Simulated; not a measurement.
in.yaml

```yaml
crystal:
  periodic: [false, false, false]
  atoms:
    - {symbol: B, position_ang: [0.000000, -0.043089, 0.000000]}
    - {symbol: H, position_ang: [0.000000, 0.231085, -1.216607]}
    - {symbol: H, position_ang: [0.000000, 0.231085, 1.216607]}
basis:
  gaussian: {orbitals: aug-cc-pVDZ}
total_charge: -1
magnetization: {spin_polarized: false}
hamiltonian: {xc: hf}
output: {orbitals: {seedname: orbitals}}
```

```sh
$ dft run in.yaml --threads 1 --pin off --events-out ev --progress --plain --max-ram 2393MiB
```

The program prints:

```
422 factors; their error is unknown
mean field evaluation 1: about -696.0214 eV, gradient 1.9e1 eV
mean field evaluation 2: about -698.4297 eV, gradient 1.1e1 eV
mean field evaluation 4: about -698.9348 eV, gradient 5.1e-1 eV
mean field evaluation 8: about -698.9500 eV, gradient 1.5e-1 eV
mean field evaluation 16: about -698.9505 eV, gradient 2.8e-5 eV
mean field evaluation 32: about -697.5332 eV, gradient 1.6e1 eV
mean field evaluation 64: about -698.4298 eV, gradient 1.1e1 eV
mean field -698.95052795 eV, -25.6859581365 hartree, gradient 2.8e-5 eV, S^2 0.000000; 3 other end points of the search recorded, 0 dependent functions left out
reference -698.95052795 eV, -25.6859581365 hartree; 4, 4 occupied and 37, 37 virtual orbitals, 422 factors
Total energy: -698.95052795 eV, -25.6859581365 hartree
```

Ran on 1 thread of Arm Neoverse V1, shared host: 0.15 s wall, 0.13 GiB peak host memory.
